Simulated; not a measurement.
# N2 ··· CH2O2

The pair of N2 (SMILES N#N, atoms 1–2) and CH2O2 (SMILES OC=O, atoms 3–7), both closed shells, in one local arrangement (a lower one may exist), relaxed at PBE0-D4/def2-TZVP:

```json
{"atom": "N1", "x (Å)": "0.1180", "y (Å)": "-0.1118", "z (Å)": "-2.2538"}
{"atom": "N2", "x (Å)": "0.5839", "y (Å)": "-0.6431", "z (Å)": "-3.0819"}
{"atom": "O3", "x (Å)": "-0.7132", "y (Å)": "0.8219", "z (Å)": "0.6656"}
{"atom": "C4", "x (Å)": "-0.0042", "y (Å)": "-0.0115", "z (Å)": "1.4257"}
{"atom": "O5", "x (Å)": "0.7307", "y (Å)": "-0.8623", "z (Å)": "1.0186"}
{"atom": "H6", "x (Å)": "-0.5216", "y (Å)": "0.6088", "z (Å)": "-0.2624"}
{"atom": "H7", "x (Å)": "-0.1937", "y (Å)": "0.1978", "z (Å)": "2.4883"}
```

Program: an electronic-structure code. Basis: def2-TZVPPD, with def2-QZVPPD for the basis limit. Cores are frozen in the correlated methods. B3LYP uses VWN-RPA correlation. Extrapolation: Hartree–Fock as exp(−7.88 √X), correlation as X^−2.97. Interaction energies count from these two fragments, frozen as in the pair, with the counterpoise correction; negative means bound.

Q: What is the interaction energy by CCSD(T) at an estimated basis limit (MP2 extrapolated from triple and quadruple zeta, plus CCSD(T) − MP2 in triple zeta)? (An estimate is asked for; the value comes from the calculation.)

A: The calculation gives: -8.0 kJ/mol. Hartree–Fock alone gives -1.6 kJ/mol at the basis limit. It counts from the two fragments frozen as in the pair.

The same quantity by other methods in triple zeta, and each one's difference from that estimate:
| method | E_int (kJ/mol) | difference |
| --- | --- | --- |
| PBE-D4 | -9.1 | -1.0 |
| revPBE-D4 | -6.5 | 1.5 |
| BLYP-D4 | -7.3 | 0.8 |
| r2SCAN-D4 | -7.7 | 0.3 |
| B97M-V | -8.5 | -0.5 |
| PBE0-D4 | -8.4 | -0.4 |
| B3LYP-D4 | -7.9 | 0.1 |
| HSE06-D4 | -8.4 | -0.4 |
| wB97X-V | -7.9 | 0.1 |
| wB97M-V | -7.6 | 0.5 |
| B2PLYP | -6.1 | 2.0 |
| HF | -1.6 | 6.5 |
| MP2 | -8.0 | 0.1 |
| CCSD | -6.4 | 1.6 |
| CCSD(T) | -7.4 | 0.6 |
Differences are method less estimate.

Q: Which atoms make the shortest contact between the fragments?

A: N1 and H6, 2.21 Å apart.

Basis-set superposition shift (counterpoise-corrected less uncorrected): CCSD(T) 1.8; MP2 1.8; HF 0.2; PBE0-D4 0.3; wB97M-V 0.3 kJ/mol.

The T1 diagnostic stays at or below 0.017.

For scale, one of the runs: CCSD(T)/def2-TZVPPD, 225 basis functions, launched by `dft run in.yaml --threads 4 --pin off --events-out ev --progress --plain --max-ram 9574MiB`. The run took 26 s on 4 CPU threads of an Intel Xeon 6975P-C (shared host), with 4.3 GiB of host memory at its peak.
